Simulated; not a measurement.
Results of r²SCAN+rVV10 (plane waves, PAW) for cubic ReO3.

The input as run:

Input:
```yaml
crystal:
  lattice:
    - [3.6644186815, 0.0, 0.0]
    - [0.0, 3.6644186815, 0.0]
    - [0.0, 0.0, 3.6644186815]
  atoms:
    - { symbol: Re, position: [0.0, 0.0, 0.0] }
    - { symbol: O, position: [0.5, 0.0, 0.0] }
    - { symbol: O, position: [0.0, 0.5, 0.0] }
    - { symbol: O, position: [0.0, 0.0, 0.5] }
basis:
  ecutwfc: 560
  ecutrho_ratio: 4
  xc_grid: 3
kpoints:
  mp_grid: { grid: [14, 14, 14] }
hamiltonian:
  xc: r2scan
  dispersion: rvv10
  pseudopotentials: { kind: paw }
scf:
  occupations: { method: fermi_dirac, width: 0.05 }
  convergence: { dr2_threshold: 0.0000000004 }
output:
  forces: true
  stress: true
  eigenvalues: true
```

Task: How many irreducible k-points, plane waves at Γ does the program set up, and what pressure does the run end with?

Result: 120 irreducible k-points, 1419 plane waves at Γ; P = 19.16 GPa, so the cell is compressed on average and its volume would grow at this level.

Output (set-up and result lines):

```
Crystal: 4 atoms, lattice volume = 49.206 Å³
Basis set: ecut = 560 eV, 1419 PW (Γ), exchange–correlation on 90×90×90 points (27 copies of the dense FFT grid, shifted against one another)
Bands: 21, of which v1, the nominal top of the filled ones, is band 17 counted from 1 (16 counted from 0)
Symmetry: 48 space group operations
Space group: Pm-3m (ITA 221), of the structure as read, at distance tolerance 3.7e-5 Å
k-points: 120 of 2744
Functional: x = r2scan, c = r2scan + rvv10(b = 11.95, C = 0.0093); τ floored in thin density (d = 2e-4 eV/Å³)
SCF iter   1: F=—  HF=-12581.785351 eV  |F-HF|=—  |Δ(HF+E_count)|=         —  Δρ=5.91e-3  dr2=8.13e-3  dr2_τ=4.29e-1
SCF iter   2: F=—  HF=-12581.855403 eV  |F-HF|=—  |Δ(HF+E_count)|=   7.01e-2  Δρ=3.03e-3  dr2=5.01e-3  dr2_τ=1.41e-4
  ...
SCF iter   7: F=—  HF=-12581.854424 eV  |F-HF|=—  |Δ(HF+E_count)|=   1.12e-8  Δρ=9.18e-7  dr2=4.89e-10  dr2_τ=9.75e-12
SCF iter   8: F=-12581.854424 eV  HF=-12581.854424 eV  |F-HF|=1.82e-12  |Δ(HF+E_count)|=  8.19e-11  Δρ=5.88e-8  dr2=9.97e-13  dr2_τ=1.58e-13
SCF 1 converged in 8 iterations: F = -12581.854424 eV  dr2 = 9.97e-13
SCF converged after 8 iterations
Free energy (F): -12581.854424 eV
Internal energy: -12581.843540 eV  (E = F + TS)
E sigma→0 (E₀):  -12581.848982 eV
Fermi energy:    9.189735 eV
--- Forces (eV/Å), atoms counted from 1 ---
  atom   1  Re    -0.00000000     0.00000000     0.00000000
  atom   2  O      0.00000000    -0.00000000     0.00000000
  atom   3  O      0.00000000     0.00000000    -0.00000000
  atom   4  O      0.00000000     0.00000000     0.00000000
--- Stress (GPa, compression-positive) ---
       19.156347       0.000000       0.000000
        0.000000      19.156347      -0.000000
        0.000000      -0.000000      19.156347
  P = ⅓ Tr σ = 19.1563 GPa (191.563 kbar)
```

The cell is one volume of an energy–volume scan, off the minimum.

The PAW data were made under PBE.
